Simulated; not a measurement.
Input file:

```yaml
crystal:
  periodic: [false, false, false]
  atoms:
    - {symbol: B, position_ang: [0.000000, -1.009164, 0.569007]}
    - {symbol: B, position_ang: [0.000000, 0.390881, 1.246852]}
    - {symbol: Si, position_ang: [0.000000, 0.194266, -0.774114]}
    - {symbol: H, position_ang: [0.000000, 1.218527, 2.093499]}
basis:
  gaussian: {orbitals: STO-3G}
total_charge: 1
magnetization: {spin_polarized: false, initial_magnetization: 2}
correlation: {method: bccd_t, electrons: all, diis_vectors: 12}
accuracy: high
output: {forces: true}
```

```sh
$ dft run in.yaml --threads 1 --pin off --events-out ev --progress --plain --max-ram 2393MiB
```

Output:

```
365 factors; integrals over basis functions are off by at most 1.9e-8 eV
mean field evaluation 1: about -9101.0660 eV, gradient 1.2e1 eV
mean field evaluation 2: about -9101.0829 eV, gradient 1.2e1 eV
mean field evaluation 4: about -9102.1254 eV, gradient 3.5e0 eV
mean field evaluation 8: about -9102.2697 eV, gradient 1.0e-1 eV
mean field evaluation 16: about -9101.8252 eV, gradient 6.9e0 eV
mean field evaluation 32: about -9101.1052 eV, gradient 2.6e-7 eV
mean field evaluation 64: about -9098.9549 eV, gradient 8.3e0 eV
mean field evaluation 96: about -9100.5050 eV, gradient 3.7e0 eV
mean field evaluation 128: about -9099.0760 eV, gradient 7.0e0 eV
mean field evaluation 160: about -9100.6484 eV, gradient 1.5e0 eV
...
mean field -9102.26941320 eV, -334.5022311953 hartree, gradient 4.9e-8 eV, S^2 2.000000; 10 other end points of the search recorded, 0 dependent functions left out
...
determinant -9102.26941320 eV, -334.5022311953 hartree, with singles and doubles -9106.52946043 eV, -334.6587850436 hartree
determinant -9101.10515885 eV, -334.4594456370 hartree, with singles and doubles -9105.61215601 eV, -334.6250747277 hartree
determinant -9100.65844748 eV, -334.4430292972 hartree, with singles and doubles -9104.45231166 eV, -334.5824512341 hartree
determinant -9099.85780690 eV, -334.4136062984 hartree, with singles and doubles -9103.08959276 eV, -334.5323722383 hartree
determinant -9099.04021534 eV, -334.3835603628 hartree, with singles and doubles -9103.62693130 eV, -334.5521190652 hartree
reference -9102.26941320 eV, -334.5022311953 hartree; 13, 11 occupied and 7, 9 virtual orbitals, 365 factors
second order -3.47464634 eV of doubles, -0.05504576 eV of singles
...
cycle  20  -4.25940520 eV  change   -7.0e-9 eV  update   5.3e-8
cycle  21  -4.25940522 eV  change   -2.2e-8 eV  update   3.1e-8
cycle  22  -4.25940528 eV  change   -6.0e-8 eV  update   1.3e-7
cycle  23  -4.25940530 eV  change   -2.0e-8 eV  update   6.3e-8
cycle  24  -4.25940531 eV  change   -1.6e-8 eV  update   3.0e-8
cycle  25  -4.25940532 eV  change   -5.8e-9 eV  update   1.6e-8
cycle  26  -4.25940532 eV  change    4.9e-9 eV  update   7.2e-9
cycle  27  -4.25940532 eV  change  -6.0e-10 eV  update   3.6e-9
cycle  28  -4.25940531 eV  change    1.7e-9 eV  update   1.6e-9
cycle  29  -4.25940531 eV  change   4.6e-10 eV  update  7.4e-10
perturbative correction -0.22481176 eV, -0.0082616797 hartree
the calculation of the forces begins
Total energy: -9106.75363027 eV, -334.6670231331 hartree
Atom 0 at     0.000000    -1.009164     0.569007 Å, force    -0.000000    -2.111874     0.619198 eV/Å
Atom 1 at     0.000000     0.390881     1.246852 Å, force     0.000000     1.221553     1.861034 eV/Å
Atom 2 at     0.000000     0.194266    -0.774114 Å, force    -0.000000     0.908715    -2.439931 eV/Å
Atom 3 at     0.000000     1.218527     2.093499 Å, force    -0.000000    -0.018394    -0.040301 eV/Å
Dipole moment:     0.000000     0.013645    -0.197129 e Å
```

Forces (eV/Å):
```
B    0.000 -2.112  0.619
B    0.000  1.222  1.861
Si   0.000  0.909 -2.440
H    0.000 -0.018 -0.040
```

Ran on 1 thread of Arm Neoverse V1, shared host: 3.5 s wall, 0.09 GiB peak host memory.
